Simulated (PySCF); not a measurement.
Field gradients from PBE0/pcSseg-1 densities (PySCF, non-relativistic) at PBE0-D3(BJ)/def2-SVP geometries, isolated species, one conformer each; χzz is the principal value of largest magnitude, with Q(14N) = 0.02044 b, Q(11B) = 0.04059 b, Q(35Cl) = −0.0817 b. These gradients aren't converged with respect to the basis.

Question: Rank these 14N sites by the size of the quadrupole coupling, smallest first.
A. The primary amine nitrogen of `C#CC#CCN`
B. The pyridine-type nitrogen of `c1ccncc1`
C. The nitrogen bonded to C and Si of `O=C=N[Si](Cl)(Cl)N=C=O`
D. The nitrogen bonded to 2 B and 2 H of `Br[BH-]1[NH2+][BH2-][NH2+]1`
E. The nitrile nitrogen of `N#C[C@]12C[C@H]1C2`

Answer: D (2.344 MHz), C (2.606 MHz), E (4.349 MHz), B (5.511 MHz), A (5.754 MHz).

These 11B couplings (χzz in MHz, η) are listed in rising order: (-1.798, 0.46); (2.418, 0.00); (5.276, 0.25). Assign them to: B2 (four-coordinate boron) in `[Br:1][BH-:2]1[NH2+:3][BH2-:4][NH2+:5]1`; the boron bonded to Cl and 3 H of `[H][B-]([H])([H])Cl`; the three-coordinate boron of `CB[AsH2]`.

-1.798 MHz, η 0.46: B2 (four-coordinate boron) in `[Br:1][BH-:2]1[NH2+:3][BH2-:4][NH2+:5]1`; 2.418 MHz, η 0.00: the boron bonded to Cl and 3 H of `[H][B-]([H])([H])Cl`; 5.276 MHz, η 0.25: the three-coordinate boron of `CB[AsH2]`.

Question: Rank these 35Cl sites by the size of the quadrupole coupling, smallest first.
A. The chlorine bonded to Si of `O=C=N[Si](Cl)(Cl)N=C=O`
B. The vinyl chlorine of `C#CC(=C)Cl`
C. The chlorine bonded to B of `[H][B-]([H])([H])Cl`

Answer: C (39.35 MHz), A (45.82 MHz), B (77.79 MHz).

All sites together:

```tsv
nucleus	site	Vzz (au)	η	χzz (MHz)
14N	the primary amine nitrogen of C#CC#CCN	-1.198	0.22	-5.754
14N	the nitrogen bonded to C and Si of O=C=N[Si](Cl)(Cl)N=C=O	0.543	0.01	2.606
14N	the nitrile nitrogen of N#C[C@]12C[C@H]1C2	-0.905	0.24	-4.349
14N	the pyridine-type nitrogen of c1ccncc1	-1.148	0.38	-5.511
14N	the nitrogen bonded to 2 B and 2 H of Br[BH-]1[NH2+][BH2-][NH2+]1	-0.488	0.47	-2.344
11B	B2 (four-coordinate boron) in [Br:1][BH-:2]1[NH2+:3][BH2-:4][NH2+:5]1	-0.188	0.46	-1.798
11B	the boron bonded to Cl and 3 H of [H][B-]([H])([H])Cl	0.254	0.00	2.418
11B	the three-coordinate boron of CB[AsH2]	0.553	0.25	5.276
35Cl	the chlorine bonded to Si of O=C=N[Si](Cl)(Cl)N=C=O	2.387	0.00	-45.82
35Cl	the vinyl chlorine of C#CC(=C)Cl	4.052	0.09	-77.79
35Cl	the chlorine bonded to B of [H][B-]([H])([H])Cl	2.050	0.00	-39.35
```

Timing: 8 timed runs behind this (PBE0/pcSseg-1 NMR shielding; inputs of 5 to 12 atoms) took 1.9 to 49 s of wall time each (median 9.2 s), on one thread of Intel Xeon Platinum 8259CL or Intel Xeon Platinum 8488C (where recorded). Some hosts were shared, so the times are rough.
